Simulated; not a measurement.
**H4NSSi: rigid scan of one bond length**

How does the energy of H4NSSi change as one bond is stretched? Wanted for H4NSSi: a rigid scan of one bond length.

Program: an electronic-structure code through its Python package. Level of theory: PBE+D4/cc-pVDZ. These are calculated values, not measurements.

### 1 Starting point

Bond lengths: N1–Si2 1.649 Å, Si2–S3 2.111 Å, N1–H4 1.041 Å, N1–H5 1.006 Å, Si2–H6 1.495 Å, Si2–H7 1.488 Å. Angles: N1–Si2–S3 100.5°, N1–Si2–H6 109.5°, N1–Si2–H7 107.9°, S3–Si2–H6 111.5°, S3–Si2–H7 112.1°, H6–Si2–H7 114.3°, Si2–N1–H4 103.1°, Si2–N1–H5 109.9°, H4–N1–H5 104.9°.

No structure file is read: the coordinates are typed or built in the script.

### 2 The script

scan_h4nssi.py

```python
# -*- coding: utf-8 -*-
"""Potential curve of H4NSSi along one bond."""

import dft as az
from ase import Atoms
import numpy as np


def main():
    atoms = Atoms(["N", "Si", "S", "H", "H", "H", "H"], positions=[
        (-0.6618, -0.0032, -0.8593),
        (0.6458, -0.0011, 0.1456),
        (-0.3082, -0.1752, 2.0202),
        (-1.2166, 0.8121, -0.5265),
        (-1.2402, -0.8042, -0.6681),
        (1.37, 1.3003, 0.0176),
        (1.4722, -1.1967, -0.1752),
    ])
    geometry = az.Crystal.molecule_from_ase(atoms)

    symbols = [site.symbol for site in geometry.cartesian_sites]
    start = np.array([site.position_ang for site in geometry.cartesian_sites])
    axis = (start[6] - start[1]) / np.linalg.norm(start[6] - start[1])
    moving = [6]
    lengths, energies = [1.31, 1.369, 1.429, 1.488, 1.548, 1.607, 1.667, 1.756], []
    for length in lengths:
        xyz = start.copy()
        xyz[moving] += (length - np.linalg.norm(start[6] - start[1])) * axis
        point = az.Crystal.molecule()
        for symbol, place in zip(symbols, xyz):
            point = point.atom(symbol, place.tolist())
        calc = (
            point.calculation()
            .basis(gaussian="cc-pVDZ")
            .functional("PBE", dispersion="d4")
            .spin("collinear", total=1)  # two spin channels
        )
        rep = calc.run().report
        energies.append(rep["free_energy_ev"])
        print(f"r = {length:6.3f} A  E = {energies[-1]:.5f} eV  <S^2> = {abs(rep['mean_field']['state']['spin_squared']):.3f}")

    # quartic fit about the minimum
    fit = np.polynomial.Polynomial.fit(lengths, np.array(energies) - min(energies), 4).convert()
    roots = [r.real for r in fit.deriv().roots() if abs(r.imag) < 1e-9 and fit.deriv(2)(r.real) > 0]
    r_e = min(roots, key=lambda r: abs(r - lengths[int(np.argmin(energies))]))
    print(f"minimum of the fit at {r_e:.4f} A, force constant {fit.deriv(2)(r_e):.2f} eV/A^2")


if __name__ == "__main__":
    main()
```

### 3 Launch

Launch:

```
$ python scan_h4nssi.py
```

What it wrote:

```text
r =  1.310 A  E = -20256.85612 eV  <S^2> = 0.752
r =  1.369 A  E = -20257.09591 eV  <S^2> = 0.752
r =  1.429 A  E = -20257.23499 eV  <S^2> = 0.752
r =  1.488 A  E = -20257.29065 eV  <S^2> = 0.752
r =  1.548 A  E = -20257.28291 eV  <S^2> = 0.752
r =  1.607 A  E = -20257.22650 eV  <S^2> = 0.752
r =  1.667 A  E = -20257.13192 eV  <S^2> = 0.753
r =  1.756 A  E = -20256.94571 eV  <S^2> = 0.753
minimum of the fit at 1.5089 A, force constant 16.49 eV/A^2
```

It took 25 s on 1 thread of Intel Xeon 6975P-C (Granite Rapids), shared host; peak memory 0.22 GiB.

### 4 The engine's runs

One row for each of the 8 runs:

```tsv
run	distance (Å)	energy from run 4 (eV)	<S²>	SCF cycles	CPU time (s)
1	1.31	0.4345	0.75	42	3.4
2	1.37	0.1947	0.75	42	3.2
3	1.43	0.0557	0.75	42	3
4	1.49	0.0000	0.75	42	3.2
5	1.55	0.0077	0.75	43	3.4
6	1.61	0.0642	0.75	43	3.1
7	1.67	0.1587	0.75	42	2.5
8	1.76	0.3449	0.75	43	2.6
```

### 5 Results

| quantity | value |
| --- | --- |
| bond length at the fit's minimum | 1.5089 Å |
| runs compared | 8 |
| range of energy | 0.435 eV |
| lowest point, distance (Å) | 1.49 |

What this shows: The lowest point, at 1.49, lies inside the range. The ends stand 0.435 and 0.345 eV above it. What to keep in mind:
- The rest of the molecule is held rigid at a force-field or estimated start geometry, and the basis set is modest; single-reference methods fail as a bond breaks.
- The species is open-shell (spin multiplicity 2).
